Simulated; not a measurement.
**Cost against result**

Saddle point of C$_{3}$H$_{7}$F, singlet (C₃H₇F (CC(C)F) → C₃H₆ (C=CC) + HF; bonds formed: F1–H8; bonds broken: F1–C2, C5–H8), PBE0-D4/def2-TZVP structure:

```json
{"atom": "F1", "x (Å)": "1.2826", "y (Å)": "-1.3742", "z (Å)": "0.2009"}
{"atom": "C2", "x (Å)": "0.3448", "y (Å)": "0.3069", "z (Å)": "-0.1582"}
{"atom": "C3", "x (Å)": "-0.6790", "y (Å)": "-0.1857", "z (Å)": "-1.1013"}
{"atom": "H4", "x (Å)": "1.2470", "y (Å)": "0.7264", "z (Å)": "-0.5896"}
{"atom": "C5", "x (Å)": "0.1020", "y (Å)": "0.4934", "z (Å)": "1.2094"}
{"atom": "H6", "x (Å)": "0.7263", "y (Å)": "1.1878", "z (Å)": "1.7590"}
{"atom": "H7", "x (Å)": "-0.9068", "y (Å)": "0.3384", "z (Å)": "1.5767"}
{"atom": "H8", "x (Å)": "0.7319", "y (Å)": "-0.6402", "z (Å)": "1.1322"}
{"atom": "H9", "x (Å)": "-1.4175", "y (Å)": "-0.8054", "z (Å)": "-0.5928"}
{"atom": "H10", "x (Å)": "-1.1950", "y (Å)": "0.6926", "z (Å)": "-1.5099"}
{"atom": "H11", "x (Å)": "-0.2365", "y (Å)": "-0.7401", "z (Å)": "-1.9262"}
```

Barriers are electronic and count from the start structure reached by relaxing down the imaginary mode.

Basis: as named in each row; cores frozen in the correlated methods. B3LYP uses VWN-RPA correlation. Extrapolation: Hartree–Fock as exp(−7.88 √X), correlation as X^−2.97.

Times are rough, for one single point on 4 threads of a shared host (Intel Xeon Platinum 8259CL).

The estimate by CCSD(T) at an estimated basis limit (MP2 extrapolated from triple and quadruple zeta, plus CCSD(T) − MP2 in triple zeta) is 254.2 kJ/mol.

```tsv
method	basis	time (s)	barrier (kJ/mol)	method less estimate
HF	STO-3G	under 1	635.7	381.5
PBE-D4	STO-3G	under 1	357.9	103.7
SPW92	def2-SVP	under 1	227.5	-26.7
PBE0-D4	def2-SVP	under 1	260.3	6.1
B3LYP-D4	6-31G	under 1	237.6	-16.6
SPW92	def2-TZVPP	under 1	209.8	-44.3
PBE-D4	def2-SVP	under 1	229.5	-24.6
PBE-D4	def2-TZVPP	1	213.6	-40.5
BLYP-D4	def2-TZVPP	2	211.4	-42.7
BHLYP-D4	def2-TZVPP	2	269.3	15.1
PBE0-D4	def2-TZVPP	2	245.3	-8.8
B3LYP-D4	def2-TZVPP	2	237.2	-17.0
CAM-B3LYP-D4	def2-TZVPP	2	248.7	-5.5
r2SCAN-D4	def2-TZVPP	2	231.6	-22.5
r2SCAN0-D4	def2-TZVPP	3	254.3	0.1
wB97M-V	def2-SVP	3	263.8	9.6
CCSD(T)	def2-SVP	3	283.4	29.2
RPA on PBE	def2-TZVPP	4	256.1	1.9
PBE-QIDH	def2-TZVPP	4	262.6	8.5
B2PLYP	def2-TZVPP	4	244.8	-9.4
wB97M-V	def2-TZVPP	5	247.5	-6.7
B97M-V	def2-TZVPP	5	244.9	-9.2
wB97X-V	def2-TZVPP	6	256.8	2.7
MP2	def2-QZVPP	18	253.5	-0.7
CCSD(T)	def2-TZVPP	50	260.4	6.2
```

All methods are single points on the PBE0-D4 structures.

T1 diagnostic: at most 0.019.
